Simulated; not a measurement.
The same path of CH2NO (5 atoms, charge -1, multiplicity 1) was run twice with different band settings. Lost on the way: N1–H5. Made: O3–H5.

The calculation used RKS B3LYP-D4/def2-SVP.

Relaxed end points:

```xyz
5
Properties=species:S:1:pos:R:3
N -0.409 0.120 -0.415
C 0.929 -0.338 -0.056
O 0.935 -0.947 1.027
H -0.400 0.985 -0.958
H -1.055 0.180 0.401
```

```xyz
5
Properties=species:S:1:pos:R:3
N -0.376 0.505 -0.578
C 0.694 -0.124 -0.164
O 0.380 -0.800 1.026
H -0.123 0.991 -1.449
H -0.575 -0.572 1.165
```

Common settings: movable images 7; climbing image yes; spring 5.0 eV/Å²; optimiser quadratic models (default); force threshold 0.05 eV/Å; iteration limit 60; end points relaxed.

| run | start path |
| --- | --- |
| 1 | through a guess of the saddle point |
| 2 | straight line |

What does each run give, and how far can it be trusted?

Run 1: converged after 22 iterations, highest image 1.301 eV above the first end. A vibrational analysis at the climbing image gives one clearly imaginary mode, 1687i cm⁻¹: a first-order saddle point.
Run 2: converged after 14 iterations, highest image 1.301 eV above the first end. Another band between the same ends (7 images) ends at a top of the same energy, where a vibrational analysis finds 1 clearly imaginary mode.
The orbitals stay closed-shell, which can raise the energy where a bond breaks towards radicals; this wasn't checked here. Limits of this set-up: an anion without diffuse functions, the dipole of an ion depends on the origin.

Wall-clock times: B3LYP-D4/def2-SVP relaxation (2 runs, 5 atoms), 9.6 to 13 s each; B3LYP-D4/def2-SVP vibrational analysis, 22 s; B3LYP-D4/def2-SVP path search (2 runs, 5 atoms), 1.7 to 2.5 min each. They ran on one thread of Arm Neoverse V1. Launch command: `dft run input.yaml --threads 1 --pin off --max-ram 2048MiB --backend cpu --events-out ev --progress --plain --runs-dir out`. This isn't a like-for-like benchmark. The hosts were shared with other jobs. The program was a development build.
